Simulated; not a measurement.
**BH3 (singlet): from Hartree-Fock to the top rungs at distance B1–H2 = 3.214 Å, cc-pVDZ**

How much of the correlation energy of BH3 (singlet) does each wave-function method recover here?

The runs use an electronic-structure code, Gaussian basis; cc-pVDZ, core rule «outside noble gas», up to 1 orbitals frozen.

The runs, in order: UHF; CCSD(T) on RHF; CCSD(T) on UHF; BCCD(T) on RHF; CISD; CCSDT(Q) on RHF; CCSDT(Q) on UHF; CCSDTQ on RHF; CASSCF and MRCISD+Q, 2 electrons in 2 orbitals; CASSCF and NEVPT2, 2 electrons in 2 orbitals; CASSCF and MRCISD+Q, 6 electrons in 7 orbitals; CASSCF and NEVPT2, 6 electrons in 7 orbitals; Full CI.

18 further runs of the same task are left out: 4 for a known fault of the program, 10 that didn't finish, 4 set aside as unsound or not needed.

## (1) The geometry

The geometry derives from a PBE0/def2-TZVP stationary point (not a proven minimum). One bond is set to the value named and the two fragments are kept rigid.

4 atoms, charge 0, spin multiplicity 1.

Atoms are counted from 1 here; the program's logs count them from 0.

Bond lengths: B1–H3 1.193 Å, B1–H4 1.193 Å. Angles: H3–B1–H4 120.0°.

## (2) UHF

in.yaml

```yaml
crystal:
  periodic: [false, false, false]
  atoms:
    - {symbol: B, position_ang: [-0.147196, -0.001795, 0.000032]}
    - {symbol: H, position_ang: [3.066565, 0.037404, -0.000663]}
    - {symbol: H, position_ang: [-0.756490, 1.024417, -0.002805]}
    - {symbol: H, position_ang: [-0.731277, -1.042564, 0.003127]}
basis:
  gaussian: {orbitals: cc-pVDZ}
magnetization: {spin_polarized: true, initial_magnetization: 0}
hamiltonian: {xc: hf}
output: {orbitals: {seedname: orbitals}}
```

Started as:

```sh
> dft run in.yaml --threads 1 --pin off --events-out ev --progress --plain --max-ram 2393MiB
```

After this run come: CCSD(T) on RHF; CCSD(T) on UHF; BCCD(T) on RHF; CISD; CCSDT(Q) on RHF; CCSDT(Q) on UHF; CCSDTQ on RHF; CASSCF and MRCISD+Q, 2 electrons in 2 orbitals; CASSCF and NEVPT2, 2 electrons in 2 orbitals; CASSCF and MRCISD+Q, 6 electrons in 7 orbitals; CASSCF and NEVPT2, 6 electrons in 7 orbitals; Full CI.

**Question.** What will the summary of the whole plan be? Wanted: FCI below the RHF energy; RMP2 from FCI; UMP2 from FCI; RCCSD from FCI; RCCSD(T) from FCI; UCCSD(T) from FCI; RCCSDT(Q) from FCI; UCCSDT(Q) from FCI; NEVPT2 pair from FCI.

As calculated:

| quantity | value |
| --- | --- |
| FCI below the RHF energy | -5.3321 eV |
| RMP2 from FCI | +47.29 kcal/mol |
| UMP2 from FCI | +15.97 kcal/mol |
| RCCSD from FCI | +6.87 kcal/mol |
| RCCSD(T) from FCI | -1.67 kcal/mol |
| UCCSD(T) from FCI | +2.05 kcal/mol |
| RCCSDT(Q) from FCI | -0.08 kcal/mol |
| UCCSDT(Q) from FCI | -0.01 kcal/mol |
| NEVPT2 pair from FCI | +13.57 kcal/mol |
| MRCISD+Q pair from FCI | -0.44 kcal/mol |
| NEVPT2 valence from FCI | +9.84 kcal/mol |
| levels within 1 kcal/mol (43 meV) | BCCD(T), RCCSDT, UCCSDT, RCCSDT(Q), UCCSDT(Q), RCCSDTQ, MRCISD+Q pair, MRCISD valence, MRCISD+Q valence |
| T1 diagnostic | 0.086 |
| effectively unpaired electrons | 1.54 |

**Reading.** RCCSD(T) lands -1.67 kcal/mol from the yardstick (1.4 % of the correlation energy). CCSD(T) misses by -1.67 kcal/mol on the restricted determinant and by +2.05 kcal/mol on the unrestricted one; the two need not hold the same state or core. RCCSD(T), BCCD(T), RCCSDT(Q), MRCISD+Q pair fall below full CI, which methods that aren't variational can do. The occupations show strong static correlation (1.5 unpaired electrons where one determinant has 0). Coupled cluster on one determinant still stays close here. Of the multireference levels listed MRCISD+Q valence comes nearest in total energy (+0.03 kcal/mol), which doesn't show that its space is the better one. These misses are within one basis, not against nature.

Run times: 13 timed runs behind this (inputs of 4 atoms) took 0.09 to 9 s of wall time each (median 0.48 s), on one thread of Intel Xeon 6975P-C. Among them: BCCD(T)/cc-pVDZ, 0.42 s; CCSD(T)/cc-pVDZ (2 runs), 0.48 to 0.75 s each; CCSDT(Q)/cc-pVDZ (2 runs), 0.93 to 2.5 s each; CCSDTQ/cc-pVDZ, 9 s. The times give a sense of scale, and aren't a controlled comparison. The hosts were shared, and the program was a development build.
